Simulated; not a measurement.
**Telling isomers of BH6Si2− apart by their spectra**

These gas-phase data were calculated for one isomer of BH6Si2− at PBE0-D3(BJ)/def2-SVPD (harmonic, unscaled wavenumbers; equilibrium rotational constants with average atomic masses):

```
rotational constants            : 22.95, 2.812, 2.576 GHz
all wavenumbers above 1500 cm⁻¹ : 2539, 2153, 2126, 2119, 2077, 2053
```

Candidates:

(1) `[BH2-]1[SiH2][SiH2]1`, a singlet
(2) `[SiH2]=[BH-][SiH3]`, a singlet

Question: Which candidate do the data belong to?

Answer: Candidate (2). 1 mode lies between 2350 and 2900 cm⁻¹, one for each B–H bond, while (1) has 2.

The same quantities for all candidates:

```
     rotational constants (GHz)         wavenumbers above 1500 cm⁻¹  E above the lowest, PBE0-D3(BJ)/def2-SVPD (kcal/mol)
(1)         11.25, 5.187, 4.007  2517, 2442, 2141, 2133, 2130, 2126                                                   0.0
(2)         22.95, 2.812, 2.576  2539, 2153, 2126, 2119, 2077, 2053                                                   6.7
```

Each candidate is one conformer. Programs: an electronic-structure code.

Time and hardware: 4 timed runs behind this (inputs of 9 atoms) took 6.6 to 44 s of wall time each, on 2 threads of Intel Xeon 6975P-C (Granite Rapids). Launch command: `dft run input.yaml --threads 2 --pin off --max-ram 4350MiB --events-out events.jsonl --progress --plain --runs-dir runs`. The hosts were shared, and the program was a development build.
